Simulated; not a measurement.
A run for the program: SC-NEVPT2 on CASSCF(12,8)/cc-pV(D+d)Z on SO, 2S+1 = 3, a point of a bond scan (R = 1.490 Å). Files ending in .json are basis or fitting sets from the Basis Set Exchange.

Input:
```yaml
crystal:
  periodic: [false, false, false]
  atoms:
    - {symbol: S, position_ang: [-0.00000000, -0.00000000, -0.49664829]}
    - {symbol: O, position_ang: [0.00000000, 0.00000000, 0.99329659]}
basis:
  gaussian:
    orbitals: cc-pV_D+d_Z.json
    pivot_positions_ang: [[-0.00000000, -0.00000000, -0.49664829], [0.00000000, 0.00000000, 0.99329659]]
magnetization: {spin_polarized: false, initial_magnetization: 2}
correlation: {method: sc_nevpt2, electrons: outside_noble_gas, active_space: {window: {electrons: 12, orbitals: 8}}}
output: {orbitals: {seedname: ./end}}
```

Output:

```
WARN dft: RAYON_NUM_THREADS=2 ignored (pool sized by the plan → 2); use --threads N
Functional definition: HF
integrals: 0.00 GiB planned
390 factors; integrals over basis functions are off by at most 3.7e-4 eV
mean field: 0.07 GiB planned
mean field evaluation 1: about -12851.5246 eV, gradient 2.5e1 eV
mean field evaluation 2: about -12851.5617 eV, gradient 2.5e1 eV
mean field evaluation 4: about -12853.0382 eV, gradient 3.4e0 eV
mean field evaluation 8: about -12853.0675 eV, gradient 1.2e-1 eV
mean field evaluation 16: about -12852.7573 eV, gradient 2.8e0 eV
mean field evaluation 32: about -12852.7575 eV, gradient 2.8e0 eV
mean field -12853.06765727 eV, -472.3415242827 hartree, gradient 1.4e-6 eV, S^2 2.000000; 4 other end points of the search recorded, 0 dependent functions left out
reference -12853.06765727 eV, -472.3415242827 hartree; 13, 11 occupied and 24, 26 virtual orbitals, 390 factors
configuration interaction: 0.07 GiB planned
configuration interaction: 0.00 GiB planned
state -12854.91661690 eV, -472.4094722955 hartree
state -12854.91661690 eV, -472.4094722955 hartree; corrected -12860.83305253 eV, -472.6268972947 hartree
Total energy: -12860.83305253 eV, -472.6268972947 hartree
```

Self-consistency was reached.

Cost: around 0.7 core-seconds (rough).
